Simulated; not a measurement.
**Nudged elastic band run: BClH4O**

Input:

```yaml
crystal:
  periodic: [false, false, false]
  atoms:
    - { symbol: B, position_ang: [0.022679, -0.012662, 0.126025] }
    - { symbol: H, position_ang: [0.155814, 0.643931, 1.132205] }
    - { symbol: H, position_ang: [0.925685, -0.043913, -0.676997] }
    - { symbol: Cl, position_ang: [-1.64967, 0.153534, -0.648567] }
    - { symbol: O, position_ang: [-0.00081, -1.576311, 0.710307] }
    - { symbol: H, position_ang: [-0.213455, -2.147819, -0.048889] }
    - { symbol: H, position_ang: [-0.778145, -1.638661, 1.293419] }
basis:
  gaussian: { orbitals: def2-SVP }
hamiltonian:
  xc: r2scan
neb:
  order_check: false
  images: 3
  f_tol: 0.05
  max_iterations: 60
  climbing: false
  final_atoms:
    - { symbol: B, position_ang: [0.13227029, -0.57360422, -0.64985283] }
    - { symbol: H, position_ang: [-0.73392299, 0.18758013, 2.28404597] }
    - { symbol: H, position_ang: [1.12133682, 0.10215188, -0.72089684] }
    - { symbol: Cl, position_ang: [-1.45787233, 0.16637536, -0.94014672] }
    - { symbol: O, position_ang: [0.24118621, -1.87835842, -0.35891778] }
    - { symbol: H, position_ang: [-0.6101966, -2.33787293, -0.32098418] }
    - { symbol: H, position_ang: [-0.23070339, -0.28817281, 2.59425538] }
  initial_path:
    images:
      - { positions_ang: [[0.022679, -0.012662, 0.126025], [0.155814, 0.643931, 1.132205], [0.925685, -0.043913, -0.676997], [-1.64967, 0.153534, -0.648567], [-0.00081, -1.576311, 0.710307], [-0.213455, -2.147819, -0.048889], [-0.778145, -1.638661, 1.293419]] }
      - { positions_ang: [[-0.00464992, -0.00201653, 0.06157474], [0.05741761, 0.33084261, 1.33463807], [0.96317831, 0.00657673, -0.63457251], [-1.64246994, 0.03771362, -0.79516545], [-0.08681744, -1.59067819, 0.62769459], [-0.37848399, -2.16479757, -0.12274071], [-0.44607662, -1.23954165, 1.41607427]] }
      - { positions_ang: [[-0.03197885, 0.00862893, -0.00287552], [-0.04097879, 0.01775421, 1.53707115], [1.00067162, 0.05706645, -0.59214802], [-1.63526989, -0.07810675, -0.9417639], [-0.17282487, -1.60504539, 0.54508218], [-0.54351298, -2.18177615, -0.19659243], [-0.11400825, -0.84042231, 1.53872954]] }
      - { positions_ang: [[0.05014572, -0.28248764, -0.32636418], [-0.38745089, 0.10266717, 1.91055856], [1.06100422, 0.07960917, -0.65652243], [-1.54657111, 0.0441343, -0.94095531], [0.03418067, -1.74170191, 0.0930822], [-0.57685479, -2.25982454, -0.25878831], [-0.17235582, -0.56429756, 2.06649246]] }
      - { positions_ang: [[0.13227029, -0.57360422, -0.64985283], [-0.73392299, 0.18758013, 2.28404597], [1.12133682, 0.10215188, -0.72089684], [-1.45787233, 0.16637536, -0.94014672], [0.24118621, -1.87835842, -0.35891778], [-0.6101966, -2.33787293, -0.32098418], [-0.23070339, -0.28817281, 2.59425538]] }
```

Launched with:

```bash
$ dft run input.yaml --threads 1 --pin off --max-ram 2048MiB --backend cpu --events-out ev --progress --plain --runs-dir out
```

Output, in part (warnings, iteration lines, the closing report on the highest movable image, with atoms numbered from 0):

```
NEB end point (image 0): max|allowed force component| = 8.723e-3 eV/Å (the criterion of neb.relax_end_points is 1.000e-2)
NEB end point (image 4): max|allowed force component| = 1.246e-2 eV/Å (the criterion of neb.relax_end_points is 1.000e-2)
NEB iter   1: max|band force component| = 7.241e0 eV/Å  barrier→ = 3.0137 eV  barrier← = 3.7744 eV  Δτ_max = 0.1962 Å  (126 SCF iters)
NEB iter   2: max|band force component| = 3.356e0 eV/Å  barrier→ = 1.7520 eV  barrier← = 2.5126 eV  Δτ_max = 0.1978 Å  (99 SCF iters)
NEB iter   3: max|band force component| = 3.224e0 eV/Å  barrier→ = 0.8700 eV  barrier← = 1.6307 eV  Δτ_max = 0.1995 Å  (93 SCF iters)
NEB iter   4: max|band force component| = 1.566e0 eV/Å  barrier→ = 0.5078 eV  barrier← = 1.2684 eV  Δτ_max = 0.0922 Å  (93 SCF iters)
NEB iter   5: max|band force component| = 5.929e-1 eV/Å  barrier→ = 0.4424 eV  barrier← = 1.2031 eV  Δτ_max = 0.0906 Å  (82 SCF iters)
NEB iter   6: max|band force component| = 3.362e-1 eV/Å  barrier→ = 0.4810 eV  barrier← = 1.2416 eV  Δτ_max = 0.1150 Å  (83 SCF iters)
NEB iter   7: max|band force component| = 1.643e-1 eV/Å  barrier→ = 0.4926 eV  barrier← = 1.2532 eV  Δτ_max = 0.0367 Å  (83 SCF iters)
NEB iter   8: max|band force component| = 1.862e-1 eV/Å  barrier→ = 0.5603 eV  barrier← = 1.3210 eV  Δτ_max = 0.0185 Å  (85 SCF iters)
NEB iter   9: max|band force component| = 6.685e-2 eV/Å  barrier→ = 0.5733 eV  barrier← = 1.3340 eV  Δτ_max = 0.0094 Å  (87 SCF iters)
NEB iter  10: max|band force component| = 4.095e-2 eV/Å  barrier→ = 0.5634 eV  barrier← = 1.3241 eV  Δτ_max = 0.0000 Å  (158 SCF iters)
Total energy: -15303.13121892 eV, -562.3796994605 hartree
Atom 0 at    -0.012448    -0.386961    -0.048289 Å, force     0.034846    -0.922038    -0.558696 eV/Å
Atom 1 at    -0.155626     0.125852     1.372950 Å, force    -0.163890    -0.535931     0.770610 eV/Å
Atom 2 at     0.966946     0.245977    -0.355557 Å, force    -0.021122    -0.002899     0.265331 eV/Å
Atom 3 at    -1.575128     0.108549    -0.809582 Å, force     0.007396     0.124557     0.080404 eV/Å
Atom 4 at     0.133933    -1.791430     0.206834 Å, force     0.121622    -0.274906    -0.874527 eV/Å
Atom 5 at    -0.741800    -2.187027     0.118251 Å, force    -0.045048    -0.309628    -0.061962 eV/Å
Atom 6 at    -0.153778    -0.736862     1.402896 Å, force     0.066196     1.920845     0.378840 eV/Å
Dipole moment:    -0.111291    -0.125495     0.370082 e Å
```

The run converged. Neighbouring images differ by up to 1.2 eV, so the band resolves the path poorly. No image climbed, so the highest image needn't sit at the top of the path. A band with more images between the same ends climbed to 0.99 eV, so this one has probably stepped over the top. So few images can step over the top or miss a turn of the path. The orbitals stay closed-shell, which can raise the energy where a bond breaks towards radicals; this wasn't checked here.

Final band (atoms are numbered from 1 in the order of the input):

| image | path coordinate (Å) | energy (kJ/mol) | B1–H2 (Å) | O5–H7 (Å) | H2–H7 (Å) |
| --- | --- | --- | --- | --- | --- |
| 0 | 0.00 | 0.0 | 1.21 | 0.97 | 2.47 |
| 1 | 1.01 | 10.2 | 1.22 | 0.97 | 1.95 |
| 2 | 2.02 | 54.4 | 1.52 | 1.62 | 0.86 |
| 3 | 3.02 | -64.9 | 2.49 | 2.46 | 0.76 |
| 4 | 4.03 | -73.4 | 3.15 | 3.39 | 0.76 |

Run time: 2.5 min on 1 thread of Arm Neoverse N1, on a shared host, peak memory 0.12 GiB.
